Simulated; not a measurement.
in.yaml

```yaml
crystal:
  periodic: [false, false, false]
  atoms:
    - {symbol: N, position_ang: [0.006000, -0.000219, 0.009183]}
    - {symbol: H, position_ang: [0.595510, 0.575941, 0.588244]}
    - {symbol: H, position_ang: [-0.539790, -0.545297, 0.547100]}
    - {symbol: H, position_ang: [-0.638629, 0.569733, -0.609048]}
    - {symbol: H, position_ang: [0.499531, -0.597340, -0.653902]}
basis:
  gaussian: {orbitals: def2-TZVP}
total_charge: 1
magnetization: {spin_polarized: true, initial_magnetization: 0}
correlation: {method: ccsd, electrons: all}
scf: {lower_state_search: off}
output: {forces: true}
```

```sh
$ dft run in.yaml --threads 1 --pin off --events-out ev --progress --plain --max-ram 2393MiB
```

Log:

```
these checks for a lower state are left out or cut short: starts, cluster_reference, orbital_swaps, neighbouring_geometries, increment
398 factors; integrals over basis functions are off by at most 8.4e-4 eV
mean field evaluation 1: about -1534.4187 eV, gradient 3.7e1 eV
mean field evaluation 2: about -1534.4178 eV, gradient 3.7e1 eV
mean field evaluation 4: about -1538.9160 eV, gradient 1.3e0 eV
mean field evaluation 8: about -1538.9302 eV, gradient 2.5e-4 eV
mean field -1538.93016659 eV, -56.5546404978 hartree, gradient 2.1e-6 eV, S^2 0.000000; 0 other end points of the search recorded, 0 dependent functions left out
reference -1538.93016659 eV, -56.5546404978 hartree; 5, 5 occupied and 50, 50 virtual orbitals, 398 factors
second order -6.42549128 eV of doubles, -0.00000000 eV of singles
cycle   1  -6.73965763 eV  change   -3.1e-1 eV  update   3.6e-2
cycle   2  -6.87109033 eV  change   -1.3e-1 eV  update   1.0e-2
cycle   3  -6.88706937 eV  change   -1.6e-2 eV  update   3.1e-3
cycle   4  -6.88719418 eV  change   -1.2e-4 eV  update   7.0e-4
cycle   5  -6.88731105 eV  change   -1.2e-4 eV  update   1.4e-4
cycle   6  -6.88734032 eV  change   -2.9e-5 eV  update   2.9e-5
cycle   7  -6.88734704 eV  change   -6.7e-6 eV  update   4.5e-6
the calculation of the forces begins
Total energy: -1545.81751363 eV, -56.8077458331 hartree
Atom 0 at     0.006000    -0.000219     0.009183 Å, force     0.523541     2.526439    -4.027181 eV/Å
Atom 1 at     0.595510     0.575941     0.588244 Å, force     0.581938     0.422947     0.080441 eV/Å
Atom 2 at    -0.539790    -0.545297     0.547100 Å, force    -2.585204    -2.650624     2.740341 eV/Å
Atom 3 at    -0.638629     0.569733    -0.609048 Å, force     0.820827    -0.237444     1.006166 eV/Å
Atom 4 at     0.499531    -0.597340    -0.653902 Å, force     0.658898    -0.061318     0.200232 eV/Å
Dipole moment:    -0.019173     0.006055    -0.037865 e Å
Checks for a lower state left out: starts, cluster_reference, orbital_swaps, neighbouring_geometries, increment
```

Forces (eV/Å):
```
N    0.524  2.526 -4.027
H    0.582  0.423  0.080
H   -2.585 -2.651  2.740
H    0.821 -0.237  1.006
H    0.659 -0.061  0.200
```

Ran on 1 thread of AMD EPYC 9B14, shared host: 2.4 s wall, 0.21 GiB peak host memory.
